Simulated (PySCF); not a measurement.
2,2,2-trifluoroethanol: gas-phase deprotonation enthalpies at several levels

Structure: `OCC(F)(F)F` (C2H3F3O). Numbering: `[OH:1][CH2:2][C:3]([F:4])([F:5])[F:6]`

All levels share the PBE0-D3(BJ)/def2-SVP structures and the GFN2-xTB thermal terms; only the single-point energies (PySCF) change. Values are gas-phase deprotonation enthalpies (298 K, kJ/mol).

Measured (NIST Chemistry WebBook): deprotonation enthalpy (ΔH) 1513 kJ/mol.

```csv
level,O1,time
PBE0-D3(BJ)/6-31+G*,1497,10 s
PBE0-D3(BJ)/ma-def2-SVP,1505,11 s
B3LYP-D3(BJ)/ma-def2-TZVP,1506,33 s
PBE0-D3(BJ)/ma-def2-TZVP,1515,–
"PBE0-D3(BJ)/6-311++G(2d,2p)",1517,24 s
B97-2/ma-def2-TZVP,1521,32 s
BHandHLYP/ma-def2-TZVP,1525,28 s
PBE0-D3(BJ)/def2-SV(P),1541,7.3 s
PBE0-D3(BJ)/6-31G*,1569,7.2 s
```

Times are wall times for all single points of a level on 1 thread of Arm Neoverse N1, a shared host; the dash marks the run that also made the structures.

The spread: 71 kJ/mol, from 1497 to 1569.

Caveats: structures of the anions come from def2-SVP, which lacks diffuse functions; C2 is not listed: the run failed or kept an imaginary mode, or the ion rearranged or equalled another.

Bases without diffuse functions serve anions poorly.

Differences come from unrounded values, so a last digit can differ from that of the printed terms.
